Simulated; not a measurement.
# C6MoO6 (Mo(CO)6): the cost of one run

The runs use an electronic-structure code, Gaussian basis; the settings change from run to run.

2 further runs of the same task are left out: 2 set aside as unsound or not needed.

### 1 The geometry

The structure was relaxed beforehand with PBE-D4/def2-SVP. Mo takes a core potential in def2 sets; no spin-orbit term is included.

13 atoms, charge 0, spin multiplicity 1.

Atoms are counted from 1 here; the program's logs count them from 0.

Bond lengths: Mo1–C2 2.057 Å, Mo1–C4 2.057 Å, Mo1–C6 2.057 Å, Mo1–C8 2.057 Å, Mo1–C10 2.057 Å, Mo1–C12 2.057 Å, C2–O3 1.157 Å, C4–O5 1.157 Å, C6–O7 1.157 Å, C8–O9 1.157 Å, C10–O11 1.157 Å, C12–O13 1.157 Å. Angles: C2–Mo1–C4 179.7°, C2–Mo1–C6 90.2°, C2–Mo1–C8 90.0°, C2–Mo1–C10 89.8°, C2–Mo1–C12 90.0°, C4–Mo1–C6 89.9°, C4–Mo1–C8 89.8°, C4–Mo1–C10 90.0°, C4–Mo1–C12 90.2°, C6–Mo1–C8 179.7°, C6–Mo1–C10 90.1°, C6–Mo1–C12 89.8°, C8–Mo1–C10 90.1°, C8–Mo1–C12 90.0°, C10–Mo1–C12 179.8°, Mo1–C2–O3 179.8°, Mo1–C4–O5 179.8°, Mo1–C6–O7 179.7° and more.

As a file:

```
Mo    0.0009    0.0002    0.0007
C    -0.0123   -0.0003    2.0575
O    -0.0240    0.0019    3.2146
C     0.0078    0.0076   -2.0558
O     0.0093    0.0154   -3.2129
C     2.0578    0.0059    0.0058
O     3.2149    0.0054    0.0036
C    -2.0556   -0.0132   -0.0121
O    -3.2126   -0.0238   -0.0222
C    -0.0075    2.0569    0.0068
O    -0.0121    3.2140    0.0117
C     0.0126   -2.0565    0.0001
O     0.0209   -3.2136    0.0021
```

### 2 SPW92/def2-TZVPP

This run has charge -1, multiplicity 2.

The input, in.yaml:

```yaml
crystal:
  periodic: [false, false, false]
  atoms:
    - {symbol: Mo, position_ang: [0.000892, 0.000230, 0.000736]}
    - {symbol: C, position_ang: [-0.012264, -0.000311, 2.057538]}
    - {symbol: O, position_ang: [-0.024045, 0.001874, 3.214624]}
    - {symbol: C, position_ang: [0.007780, 0.007619, -2.055808]}
    - {symbol: O, position_ang: [0.009276, 0.015424, -3.212945]}
    - {symbol: C, position_ang: [2.057754, 0.005863, 0.005759]}
    - {symbol: O, position_ang: [3.214902, 0.005373, 0.003627]}
    - {symbol: C, position_ang: [-2.055563, -0.013167, -0.012111]}
    - {symbol: O, position_ang: [-3.212635, -0.023778, -0.022208]}
    - {symbol: C, position_ang: [-0.007498, 2.056908, 0.006829]}
    - {symbol: O, position_ang: [-0.012111, 3.214042, 0.011728]}
    - {symbol: C, position_ang: [0.012641, -2.056473, 0.000103]}
    - {symbol: O, position_ang: [0.020880, -3.213593, 0.002108]}
basis:
  gaussian: {orbitals: def2-TZVPP}
total_charge: -1
magnetization: {spin_polarized: true, initial_magnetization: 1}
hamiltonian: {xc: {name: SPW92}}
scf: {omitted_lower_state_checks: [starts]}
```

On the command line:

```bash
$ dft run in.yaml --threads 4 --pin off --events-out ev --progress --plain --max-ram 9574MiB
```

What time and memory should one allow on 4 threads of Arm Neoverse V1, shared host?

About 41 s, with a peak of 2.5 GiB.
